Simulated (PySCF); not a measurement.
Molecule: `CCCCN`, C₄H₁₁N.

Cartesian coordinates in Å; atom numbers follow the order of the lines, from 1:
```xyz
16

C     2.370   -0.215    0.050
C     0.933   -0.699   -0.051
C    -0.085    0.336    0.406
C    -1.527   -0.127    0.279
N    -2.443    0.881    0.775
H     2.628    0.056    1.086
H     3.084   -0.985   -0.280
H     2.535    0.680   -0.573
H     0.809   -1.618    0.549
H     0.713   -0.992   -1.093
H     0.098    0.616    1.457
H     0.049    1.264   -0.182
H    -1.709   -0.434   -0.775
H    -1.661   -1.042    0.884
H    -2.385    1.719    0.198
H    -3.406    0.558    0.704
```

Geometry PBE0-D3(BJ)/def2-SVP throughout; GIAO in PySCF 2.14, gas phase, one conformer, non-relativistic; equivalent atoms averaged; functional PBE0.

For orientation, cc-pVDZ gives these absolute shieldings σ: C4 150.5, C3 157.7, C2 171.9, N5 237.9, H13/H14 28.70, H11/H12 30.07, H6/H7/H8 30.38, H9/H10 30.15, H15/H16 31.43 ppm.

A run gave: C4 149.4, C3 156.9, C2 171.3, N5 237.0, H13/H14 28.90, H11/H12 30.17, H6/H7/H8 30.49, H9/H10 30.30, H15/H16 31.44 ppm (absolute shieldings σ).

**Question.** Which basis set was used in that run?
A. pcSseg-1
B. 6-31G*
C. def2-SVP
D. STO-3G

**Answer.** C. H15/H16 tells them apart best: def2-SVP gives 31.44, 6-31G* gives 32.04, STO-3G gives 33.06, pcSseg-1 gives 31.08 ppm.

Wall time of the runs with 16 atoms in the input: PBE0/STO-3G NMR shielding, 2.7 s; PBE0/6-31G* NMR shielding, 7.3 s; PBE0/cc-pVDZ NMR shielding, 9.6 s; PBE0/def2-SVP NMR shielding, 10 s; PBE0/pcSseg-1 NMR shielding, 12 s. They ran on one thread of Arm Neoverse V1 (where recorded). Each time covers all that its run computed. Some hosts were shared with other jobs, which can slow a run.
